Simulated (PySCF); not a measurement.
Species: isoxazole, C₃H₃NO.
Numbering: `[cH:1]1[cH:2][n:3][o:4][cH:5]1`

Probes without a nucleus sit at each ring's centroid and 1 Å off its mean plane on both sides; NICS is minus the shielding there, NICSzz its component along the normal. Level: GIAO B97-2/pcSseg-2 (PySCF, non-relativistic, gas phase) on the PBE0-D3(BJ)/def2-TZVP geometry, one conformer.

Ring bond lengths (Å): C1–C2 1.416, C2–N3 1.302, N3–O4 1.373, O4–C5 1.333, C5–C1 1.352.

Problem. What do the NICS probes read (ppm)?

Solution. 
```
          ring                                                     type  NICS(0)  NICS(1), two faces  NICS(1)zz, two faces  rms pucker (Å)  centre to ring atoms, mean (Å)
C1–C2–N3–O4–C5  5-membered ring with N and O; formal bonds all aromatic    -12.4       -10.5 / -10.5         -29.9 / -29.9            0.00                            1.15
```

Problem. What can be read from them?

Solution. 
- C1–C2–N3–O4–C5: mean NICS(1)zz -29.9 ppm, shielded. The ring is flat and has no four-coordinate atom; by the NICS criterion it is aromatic.

Problem. What does the geometric index give? HOMA = 1 − mean of α(R − Ropt)² over the ring bonds, with Krygowski's 1993 parameters (CC: Ropt 1.388 Å, α 257.7 Å⁻²; CN: Ropt 1.334 Å, α 93.52 Å⁻²; CO: Ropt 1.265 Å, α 157.38 Å⁻²; NO: Ropt 1.248 Å, α 57.21 Å⁻²).

Solution. 
- C1–C2–N3–O4–C5: HOMA 0.55; the largest term is that of N3–O4, α(R − Ropt)² = 0.90.

Problem. What field does 7.05 T along the ring normal induce along that normal at the second NICS(1) probe listed for ring C1–C2–N3–O4–C5, 1 Å off the ring?

Solution. NICSzz × B0 = -29.9 ppm × 7.05 T = -211 μT, against the applied field.

Problem. How do the values depend on the level or the medium?

Solution. 
```
                               level  NICS(0), C1–C2–N3–O4–C5  mean NICS(1)zz, C1–C2–N3–O4–C5
                 B97-2/pcSseg-2, gas                    -12.4                           -29.9
                   KT3/pcSseg-2, gas                    -12.9                           -30.2
                  PBE0/pcSseg-2, gas                    -12.3                           -30.1
               wB97X-D/pcSseg-2, gas                    -12.0                           -29.7
   WP04/pcSseg-2, IEF-PCM chloroform                    -12.2                           -28.0
wB97X-D/pcSseg-2, IEF-PCM chloroform                    -11.9                           -29.6
```

The geometry is the same throughout; the continuum's cavity takes Bondi-type radii × 1.2.

Wall time of the runs with 8 atoms in the input: B97-2/pcSseg-2 NMR shielding, 13 s; WP04/pcSseg-2 NMR shielding, 14 s; PBE0/pcSseg-2 NMR shielding, 18 s; wB97X-D/pcSseg-2 NMR shielding (2 runs), 18 s each; KT3/pcSseg-2 NMR shielding, 21 s. They ran on one thread of Arm Neoverse V2. Each time covers all that its run computed. The hosts were shared with other jobs, which can slow a run.
